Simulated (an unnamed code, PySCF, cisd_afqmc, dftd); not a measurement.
Reaction: NH3 (SMILES N) → NH3+ (parent SMILES N, doublet) + e-
Each species at its own B3LYP-D3(BJ)/def2-TZVP minimum (unnamed code).

Wanted: adiabatic ionisation energy (0 K, zero-point energies from PySCF's Hessians at B3LYP-D3(BJ)/def2-TZVP), in eV. UHF or UKS for unpaired electrons; spin-orbit terms are left out. Cores are frozen in correlated methods. Rows without X2C or -DK are non-relativistic. AFQMC is phaseless with a CISD trial state; ± is one standard error, without the phaseless bias. Outlying blocks are dropped, and bars are widened where a walk drifts. Over all cases where full CI ran beside it in this data, AFQMC minus full CI had a median of +0.1 mEh and passed +0.4 mEh in a tenth of the cases. CBS(X,Y): correlation extrapolated as X^-3, Hartree-Fock from the larger set (Q,5: extrapolated as (X+1)exp(-9√X)). A bracket is a step between two methods taken in the basis named. The functionals are non-relativistic, so their misses hold any scalar relativity. Double hybrids freeze cores in their MP2 part. 'core' is core correlation in cc-pwCVTZ, 'X2C' scalar relativity in cc-pVTZ-DK, both at CCSD(T).

Tabulated as measured: 10.07 eV (CCCBDB table in ASE). This value is probably about 0.1 eV too low, so the differences from it below are not the methods' true errors.

```json
[
 {"level": "HF/cc-pVTZ", "program": "unnamed code", "adiabatic ionisation energy (eV)": "8.52", "error against that value": "-1.55"},
 {"level": "HF/cc-pVQZ", "program": "unnamed code", "adiabatic ionisation energy (eV)": "8.56", "error against that value": "-1.51"},
 {"level": "B3LYP-D4/def2-TZVPD", "program": "unnamed code + dftd4", "adiabatic ionisation energy (eV)": "10.18", "error against that value": "0.11"},
 {"level": "r2SCANh-D4/def2-TZVPD", "program": "unnamed code + dftd4", "adiabatic ionisation energy (eV)": "9.90", "error against that value": "-0.17"},
 {"level": "B2PLYP/def2-TZVPD", "program": "unnamed code", "adiabatic ionisation energy (eV)": "10.07", "error against that value": "0.00"},
 {"level": "B2GP-PLYP-D4/def2-TZVPD", "program": "unnamed code + dftd4", "adiabatic ionisation energy (eV)": "10.05", "error against that value": "-0.02"},
 {"level": "B2GP-PLYP/def2-TZVPD", "program": "unnamed code", "adiabatic ionisation energy (eV)": "10.05", "error against that value": "-0.02"},
 {"level": "MP2/cc-pVDZ", "program": "unnamed code", "adiabatic ionisation energy (eV)": "9.61", "error against that value": "-0.46"},
 {"level": "MP2/CBS(cc-pVQZ,cc-pV5Z)", "program": "unnamed code", "adiabatic ionisation energy (eV)": "10.31", "error against that value": "0.24"},
 {"level": "CCSD(T)/cc-pVDZ", "program": "unnamed code", "adiabatic ionisation energy (eV)": "9.52", "error against that value": "-0.55"},
 {"level": "CCSD(T)/CBS(cc-pVQZ,cc-pV5Z) + core + X2C", "program": "unnamed code", "adiabatic ionisation energy (eV)": "10.19", "error against that value": "0.12"},
 {"level": "CCSDT(Q)/cc-pVQZ", "program": "unnamed code", "adiabatic ionisation energy (eV)": "10.09", "error against that value": "0.02"},
 {"level": "AFQMC/CISD/cc-pVTZ", "program": "cisd_afqmc", "adiabatic ionisation energy (eV)": "9.98 ± 0.01", "error against that value": "-0.09"},
 {"level": "CCSD(T)/CBS(cc-pVQZ,cc-pV5Z) + [AFQMC/CISD - CCSD(T)]/cc-pVTZ + core + X2C", "program": "unnamed code + cisd_afqmc", "adiabatic ionisation energy (eV)": "10.22 ± 0.01", "error against that value": "0.15"},
 {"level": "CCSD(T)/CBS(cc-pVQZ,cc-pV5Z) + [CCSDT(Q) - CCSD(T)]/cc-pVQZ + core + X2C", "program": "unnamed code", "adiabatic ionisation energy (eV)": "10.19", "error against that value": "0.12"},
 {"level": "CCSD(T)/CBS(cc-pVQZ,cc-pV5Z) + [CCSDT(Q) - CCSD(T)]/cc-pVQZ + [CCSDTQ - CCSDT(Q)]/cc-pVDZ + core + X2C", "program": "unnamed code", "adiabatic ionisation energy (eV)": "10.19", "error against that value": "0.12"}
]
```

The coupled-cluster rows at the basis-set limit agree on 10.19 eV, and steps beyond CCSD(T) leave that unchanged. The gap of 0.12 eV to the tabulated value most likely lies in the table. The near-zero differences of the double hybrids therefore don't show that they are the more accurate.
